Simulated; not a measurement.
A nudged elastic band was laid between two geometries of BH4N (6 atoms, charge 0, multiplicity 1).

All numbers below come from RKS PBE-D4/def2-TZVP.

* movable images: 7
* climbing image: yes
* spring: 5.0 eV/Å²
* optimiser: quadratic models (default)
* start path: through a guess of the saddle point
* force threshold: 0.05 eV/Å
* iteration limit: 60
* end points: relaxed

First end point:

```xyz
6
Properties=species:S:1:pos:R:3
B 0.433 0.016 0.107
N 0.724 -0.016 1.469
H 0.019 -0.138 2.189
H 1.663 0.080 1.843
H 1.334 0.164 -0.675
H -0.710 -0.105 -0.245
```

Last end point:

```xyz
6
Properties=species:S:1:pos:R:3
B -0.158 -0.268 -0.221
N 0.972 -0.044 0.975
H 0.671 -0.751 1.667
H 1.094 0.863 1.478
H 1.886 -0.362 0.649
H -1.001 0.562 0.139
```

(1) What changes between the two ends?

(2) What energy profile does the band end with?

(3) What is the geometry of the highest image?

The band took 16 iterations and of the order of 2.4 core-minutes.

Results:

(1) Bonds broken: B1–H5. Bonds formed: N2–H5.

(2) It converged. The highest image is number 4 of 0 to 8, 448.4 kJ/mol above the first end and 24.5 kJ/mol above the last; the last end lies 424.0 kJ/mol above the first. Beside the main top the profile has a ripple of under 15 meV (maxima at images 4, 6), which may be a very shallow well or noise. Neighbouring images differ by up to 2.1 eV, so the band resolves the path poorly. A vibrational analysis at the climbing image gives one clearly imaginary mode, 1199i cm⁻¹: a first-order saddle point. The orbitals stay closed-shell, which can raise the energy where a bond breaks towards radicals; this wasn't checked here.

```json
{"image": "0", "path coordinate (Å)": "0.00", "energy (kJ/mol)": "0.0", "B1–H5 (Å)": "1.20", "N2–H5 (Å)": "2.24"}
{"image": "1", "path coordinate (Å)": "0.43", "energy (kJ/mol)": "26.6", "B1–H5 (Å)": "1.19", "N2–H5 (Å)": "2.11"}
{"image": "2", "path coordinate (Å)": "0.85", "energy (kJ/mol)": "126.2", "B1–H5 (Å)": "1.20", "N2–H5 (Å)": "1.87"}
{"image": "3", "path coordinate (Å)": "1.28", "energy (kJ/mol)": "324.5", "B1–H5 (Å)": "1.30", "N2–H5 (Å)": "1.52"}
{"image": "4", "path coordinate (Å)": "1.71", "energy (kJ/mol)": "448.4", "B1–H5 (Å)": "1.57", "N2–H5 (Å)": "1.15"}
{"image": "5", "path coordinate (Å)": "2.23", "energy (kJ/mol)": "424.1", "B1–H5 (Å)": "2.14", "N2–H5 (Å)": "1.03"}
{"image": "6", "path coordinate (Å)": "2.76", "energy (kJ/mol)": "424.7", "B1–H5 (Å)": "2.18", "N2–H5 (Å)": "1.02"}
{"image": "7", "path coordinate (Å)": "3.29", "energy (kJ/mol)": "424.6", "B1–H5 (Å)": "2.25", "N2–H5 (Å)": "1.02"}
{"image": "8", "path coordinate (Å)": "3.82", "energy (kJ/mol)": "424.0", "B1–H5 (Å)": "2.22", "N2–H5 (Å)": "1.02"}
```

(3) 
```xyz
6
Properties=species:S:1:pos:R:3
B 0.228 0.524 -0.122
N 0.811 -0.020 1.193
H 0.330 -0.593 1.933
H 1.591 0.500 1.600
H 1.386 -0.447 0.296
H -0.884 0.037 -0.211
```

Run time: 77 s on 2 threads of Arm Neoverse V1 (shared host), peak memory 0.11 GiB.
